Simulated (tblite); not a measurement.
C₂H₃N₃.
SMILES with atom numbers: `[cH:1]1[cH:2][nH:3][n:4][n:5]1` (hydrogens: H6 on C1; H7 on C2; H8 on N3)

Computed with GFN2-xTB (tblite), gas phase: Langevin dynamics at 200 K from the optimised GFN2-xTB geometry, time step 0.5 fs, friction 0.01 fs⁻¹, 2000 steps. The instantaneous temperature is 2·E(kin)/(3Nk) with all 3N coordinates.

| t (fs) | T (K) | E(pot) above start (eV) | C1–C2 (Å) | C2–N3 (Å) | N3–N4 (Å) | N4–N5 (Å) | C1–N5 (Å) | C1–H6 (Å) |
| --- | --- | --- | --- | --- | --- | --- | --- | --- |
| 0 | 156 | 0.000 | 1.375 | 1.353 | 1.329 | 1.274 | 1.348 | 1.070 |
| 25 | 133 | 0.080 | 1.373 | 1.345 | 1.347 | 1.289 | 1.365 | 1.055 |
| 50 | 140 | 0.147 | 1.387 | 1.341 | 1.323 | 1.296 | 1.370 | 1.111 |
| 75 | 247 | 0.084 | 1.372 | 1.346 | 1.333 | 1.299 | 1.372 | 1.060 |
| 100 | 268 | 0.069 | 1.362 | 1.350 | 1.341 | 1.286 | 1.374 | 1.039 |
| 125 | 234 | 0.169 | 1.381 | 1.322 | 1.334 | 1.282 | 1.375 | 1.089 |
| 150 | 146 | 0.219 | 1.423 | 1.301 | 1.298 | 1.289 | 1.367 | 1.064 |
| 175 | 138 | 0.149 | 1.427 | 1.314 | 1.312 | 1.293 | 1.363 | 1.067 |
| 200 | 133 | 0.143 | 1.425 | 1.358 | 1.354 | 1.275 | 1.361 | 1.078 |
| 225 | 133 | 0.122 | 1.394 | 1.385 | 1.338 | 1.262 | 1.379 | 1.070 |
| 250 | 183 | 0.065 | 1.382 | 1.362 | 1.350 | 1.265 | 1.360 | 1.077 |
| 275 | 143 | 0.083 | 1.379 | 1.339 | 1.326 | 1.281 | 1.341 | 1.074 |
| 300 | 167 | 0.133 | 1.369 | 1.358 | 1.326 | 1.281 | 1.333 | 1.061 |
| 325 | 134 | 0.112 | 1.375 | 1.354 | 1.328 | 1.288 | 1.317 | 1.089 |
| 350 | 124 | 0.155 | 1.378 | 1.343 | 1.347 | 1.309 | 1.313 | 1.057 |
| 375 | 224 | 0.155 | 1.367 | 1.362 | 1.328 | 1.319 | 1.312 | 1.097 |
| 400 | 200 | 0.216 | 1.387 | 1.368 | 1.302 | 1.306 | 1.332 | 1.059 |
| 425 | 183 | 0.221 | 1.399 | 1.348 | 1.345 | 1.286 | 1.336 | 1.062 |
| 450 | 194 | 0.165 | 1.380 | 1.346 | 1.354 | 1.265 | 1.362 | 1.085 |
| 475 | 240 | 0.162 | 1.389 | 1.345 | 1.350 | 1.241 | 1.362 | 1.071 |
| 500 | 248 | 0.118 | 1.393 | 1.318 | 1.352 | 1.251 | 1.356 | 1.053 |
| 525 | 208 | 0.212 | 1.381 | 1.314 | 1.340 | 1.276 | 1.362 | 1.115 |
| 550 | 162 | 0.258 | 1.379 | 1.314 | 1.310 | 1.260 | 1.373 | 1.063 |
| 575 | 196 | 0.236 | 1.361 | 1.321 | 1.333 | 1.258 | 1.374 | 1.052 |
| 600 | 174 | 0.305 | 1.355 | 1.346 | 1.335 | 1.259 | 1.396 | 1.080 |
| 625 | 227 | 0.209 | 1.358 | 1.354 | 1.323 | 1.268 | 1.389 | 1.042 |
| 650 | 200 | 0.150 | 1.347 | 1.340 | 1.339 | 1.275 | 1.388 | 1.097 |
| 675 | 155 | 0.174 | 1.353 | 1.340 | 1.345 | 1.275 | 1.391 | 1.060 |
| 700 | 342 | 0.162 | 1.366 | 1.331 | 1.344 | 1.267 | 1.379 | 1.100 |
| 725 | 228 | 0.205 | 1.359 | 1.335 | 1.340 | 1.250 | 1.380 | 1.061 |
| 750 | 228 | 0.181 | 1.376 | 1.327 | 1.363 | 1.263 | 1.342 | 1.066 |
| 775 | 138 | 0.146 | 1.379 | 1.329 | 1.347 | 1.266 | 1.368 | 1.084 |
| 800 | 204 | 0.104 | 1.363 | 1.341 | 1.308 | 1.264 | 1.387 | 1.041 |
| 825 | 217 | 0.102 | 1.375 | 1.354 | 1.322 | 1.271 | 1.373 | 1.099 |
| 850 | 276 | 0.147 | 1.364 | 1.337 | 1.366 | 1.270 | 1.377 | 1.069 |
| 875 | 186 | 0.184 | 1.382 | 1.330 | 1.377 | 1.264 | 1.363 | 1.062 |
| 900 | 248 | 0.116 | 1.384 | 1.333 | 1.336 | 1.266 | 1.333 | 1.102 |
| 925 | 179 | 0.130 | 1.372 | 1.325 | 1.353 | 1.253 | 1.327 | 1.041 |
| 950 | 119 | 0.098 | 1.365 | 1.321 | 1.324 | 1.269 | 1.323 | 1.076 |
| 975 | 190 | 0.122 | 1.364 | 1.316 | 1.295 | 1.273 | 1.332 | 1.075 |
| 1000 | 274 | 0.143 | 1.386 | 1.330 | 1.319 | 1.266 | 1.331 | 1.047 |

Task: From 500 fs on, how do temperature and potential energy compare with equipartition?

Result: The mean temperature of these 21 frames is 209 K against the target 200 K, and the mean potential energy 0.17 eV against 18 × kT/2 = 0.16 eV for 18 classical harmonic modes. For 8 atoms in a canonical ensemble the temperature itself scatters by T·√(2/(3N)) = 58 K; here its standard deviation is 50 K. The whole run lasts only 10 friction times of 100 fs, so these averages carry a wide statistical error.

Task: What are the kinetic and total energies of the listed frame with the highest potential energy?

Result: The one at 600 fs, 0.305 eV above the start. Its kinetic energy is 3NkT/2 = 0.180 eV at 174 K, so the sum is 0.49 eV; over the listed frames the sum runs from 0.16 to 0.52 eV, since the thermostat adds and removes energy.

Task: How much do the listed bonds fluctuate from 500 fs on?

Result: 
```
 bond  at the start (Å)  mean (Å)  standard deviation (Å)
C1–C2             1.375     1.370                   0.012
C2–N3             1.353     1.331                   0.012
N3–N4             1.329     1.337                   0.020
N4–N5             1.274     1.265                   0.008
C1–N5             1.348     1.364                   0.023
C1–H6             1.070     1.071                   0.022
```

The motion is classical and holds no zero-point motion.

What follows is the cost of the whole dynamics run. The run took 5.3 s of wall time on an Intel Xeon at 2.60 GHz with one thread, on a shared host, and the process peaked at 0.18 GiB of memory.
